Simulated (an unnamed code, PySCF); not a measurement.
Cohesive energy (eV/atom) of solids drawn from the class of tetrahedrally bonded semiconductors and semimetals, at two levels: PBE (unnamed code, PySCF; the runs differ in potentials, basis or settings), and CCSD(T) (GTH pseudopotentials, Gaussian basis; PySCF).

```csv
solid,PBE,CCSD(T),shift (eV/atom)
zinc-blende GaAs,3.15,3.40,+0.25
zinc-blende BAs,4.64,4.50,-0.14
zinc-blende InP,3.14,3.33,+0.19
zinc-blende GaP,3.44,3.73,+0.29
cubic BN,6.95,6.88,-0.07
zinc-blende AlN (metastable phase),5.73,5.92,+0.19
zinc-blende BP,5.29,5.38,+0.09
zinc-blende AlP,4.11,4.45,+0.34
3C-SiC,6.41,6.62,+0.21
zinc-blende AlAs,3.64,3.97,+0.33
```

The shifts run from -0.14 eV/atom to +0.34 eV/atom, with a median of +0.20 eV/atom.

Of 10 rows, CCSD(T) is the larger in 8 and the smaller in 2. The CCSD(T) values are uncertain by at least about 0.16 eV/atom in these crystals (k-mesh, basis and scatter against published values) and tend to lie high, so shifts of that size or smaller don't settle even the sign.

Spin–orbit coupling is left out, also for the solids with elements from indium on (zinc-blende InP); its size isn't shown.

Free atoms are spin-polarised, in the lowest state found; at levels without +SOC their spin–orbit coupling is left out. The solid named is at each level's own relaxed cell; a reference phase can be a single point on another level's cell. The unnamed code's density-functional and Hartree–Fock values are scalar-relativistic unless marked +SOC, with PAW data made under PBE.
